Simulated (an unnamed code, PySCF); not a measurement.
Wanted: the gas-phase enthalpy of formation of Cc1ccc(C)[nH]1 at 298 K. Reaction (SMILES): Cc1ccc(C)[nH]1 + 6 C (CH4) + N (NH3) -> 2 C=C (C2H4) [ethene] + 3 CC (C2H6) [ethane] + 2 CN (CH5N) [methanamine]; bond separation energy.

Each molecule is optimised on its own at B3LYP-D3(BJ)/def2-TZVP (unnamed code). Cores are frozen in the correlated levels unless marked. UHF or UKS for open shells. Spin-orbit coupling is left out. Non-relativistic. Basis-set limits of correlation are two-point, X^-3; Hartree-Fock from the larger set. [CCSD(T)-MP2]/basis is that difference in the basis named. Thermal terms are rigid-rotor harmonic-oscillator values from B3LYP-D3(BJ) frequencies (PySCF) at 298.15 K and 1 atm. 1 Eh = 627.5095 kcal/mol. PBE is always shown; the other two functionals were drawn at random. The atomisation route leaves out scalar relativity and anharmonic zero-point terms, the atoms' spin-orbit terms, and in the frozen-core level the core correlation. Atomic data: G2/97 table in ASE.

Tabulated enthalpies of formation of the partners: C (CH4) -17.8 kcal/mol, ATcT 1.112; C=C (C2H4) 12.6 kcal/mol, ATcT 1.112; CC (C2H6) -20.0 kcal/mol, ATcT 1.112; CN (CH5N) -5.0 kcal/mol, ATcT 1.112; N (NH3) -10.9 kcal/mol, ATcT 1.112. G2/97 and CRC values are older and not checked against later work.

| level | computed ΔH of the reaction (kcal/mol) | ΔHf by atomisation and measured atoms (kcal/mol) |
|---|---|---|
| PBE/def2-TZVPD (unnamed code) | 66.4 | -36.3 |
| B3LYP-D3(BJ)/def2-TZVPD (unnamed code + dftd3) | 63.0 | 5.1 |
| wB97M-V/def2-TZVPD (unnamed code) | 63.1 | 5.3 |
| RI-MP2/CBS(cc-pVTZ,cc-pVQZ)+[CCSD(T)-MP2]/cc-pVTZ (unnamed code) | 62.2 | 13.3 |

Question: Derive ΔHf from the reaction at each level, and compare how far the levels part by the two routes.

Answer: 
The partners sum to 72.9 kcal/mol (products minus other reactants), so ΔHf = (72.9 - ΔH):
- PBE/def2-TZVPD: 6.5; errors -3.0 by the reaction, -45.8 by atomisation
- B3LYP-D3(BJ)/def2-TZVPD: 9.9; errors +0.4 by the reaction, -4.4 by atomisation
- wB97M-V/def2-TZVPD: 9.8; errors +0.3 by the reaction, -4.2 by atomisation
- RI-MP2/CBS(cc-pVTZ,cc-pVQZ)+[CCSD(T)-MP2]/cc-pVTZ: 10.7; errors +1.2 by the reaction, +3.8 by atomisation
All levels span 4.2 kcal/mol by the reaction and 49.6 by atomisation; without PBE they span 0.9 and 8.2. The errors are against the measured 9.5 kcal/mol (CRC Handbook).
